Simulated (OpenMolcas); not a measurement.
**C3H7F (1-fluoropropane): a line through the functionals**

C3H7F has 11 atoms, charge 0, and is taken as a singlet. As SMILES, `CCCF`. The shape is that of a PBE0-D4/def2-TZVP optimisation. This is one conformer, not always the lowest.

The HOMO–LUMO gap y, in eV, basis 6-31G(d); a is the functional's share of exact exchange. Programs: OpenMolcas 26.06.

```
functional     program     a  y (eV)
      BLYP  OpenMolcas     0    8.99
       PBE  OpenMolcas     0    9.08
     B3LYP  OpenMolcas   0.2       ?
      PBE0  OpenMolcas  0.25   11.89
     BHLYP  OpenMolcas   0.5   14.40
```

Problem. Fit y = c + s·a to the known rows and predict B3LYP.

Solution. 
1. Means of the 4 rows: a = 0.1875, y = 11.090.
2. Σ(Δa)² = 0.17188, Σ(Δa·Δy) = 1.855, so the slope is 1.855/0.17188 = 10.792.
3. Intercept: 11.090 − (10.792) × 0.1875 = 9.066. The largest residual of the fit is 0.13.
4. B3LYP: 9.066 + (10.792) × 0.2 = 11.22 eV.

The run gave 11.24 eV, so the prediction is off by -0.02 eV, within the scatter of the fit. Exact exchange lowers occupied levels and raises empty ones.

Time and hardware: 5 timed runs behind this (inputs of 11 atoms) took 37 to 42 s of wall time each (median 39 s), on one thread of Arm Neoverse V1. Launch command of the longest: `pymolcas job.inp > job.log`. The hosts were shared with other jobs, which can slow a run.
